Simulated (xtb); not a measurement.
acetic acid (C2H4O2), SMILES C(=O)(C)O. All values are semi-empirical tight-binding results from xtb (GFN2-xTB unless named), good for trends rather than for accurate numbers. Geometry optimised at GFN2-xTB. Other conformers were not sampled.

```json
{
 "point_group_as_xtb_finds_it": "Cs",
 "orbital_gap": "5.21 eV",
 "dipole_moment": "2.03 D",
 "zero_point_energy": "37.4 kcal/mol",
 "G − E(el) at 298.15 K (modified RRHO)": "20.3 kcal/mol",
 "static polarisability (D4 model)": "34.6 bohr³",
 "solvation energy, GFN2-xTB/ALPB(water)": "-7.3 kcal/mol",
 "solvation energy, GFN2-xTB/ALPB(benzene)": "-4.3 kcal/mol"
}
```

Computed IR lines (harmonic; lines under 4 % of the strongest left out, lines within 3 cm⁻¹ merged):
ν (cm⁻¹): 565 (w), 657 (m), 984 (w), 1009 (w), 1159 (m), 1245 (m), 1368 (w), 1440 (w), 1803 (vs), 3454 (w) (against the strongest line: vs over 80 %, s over 45 %, m over 15 %, w over 4 %, vw less)
